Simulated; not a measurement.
Results of PBE-D3(BJ) (plane waves, PAW) for chalcopyrite CdSnP2.

Settings: plane-wave cutoff 520 eV, 8×8×8 k mesh, Fermi–Dirac smearing 0.01 eV, scalar-relativistic PAW data made under PBE.

Computed points:

```
V (Å³/atom)  E − E_lowest (meV/atom)  P (GPa)
-----------  -----------------------  -------
24.214                          8.50    2.826
24.719                          2.01    1.323
25.223                          0.00   -0.018
25.728                          1.98   -1.214
26.232                          7.51   -2.282
```

Question: Estimate the bulk modulus from the pressures at 24.719 and 25.728 Å³/atom, and compare it with a fit to all energies.

Answer: B = −V dP/dV. Between V = 24.719 and 25.728 Å³/atom, dP/dV = (-1.214 − (1.323))/(25.728 − 24.719) = -2.51 GPa per Å³/atom; at the midpoint 25.224 Å³/atom this gives B ≈ 63.4 GPa. The third-order Birch–Murnaghan fit gives V0 = 25.216 Å³/atom, B0 = 63.4 GPa, B′ = 4.7, which lies within 1 % of that estimate.

Shape and atoms are relaxed at each volume.

Note: the relaxation could not lower the start's symmetry, so the cell can be a saddle point above a distorted one.

Spin–orbit coupling is not included.

Static lattice: no zero-point or thermal effects.

The program is an electronic-structure code.
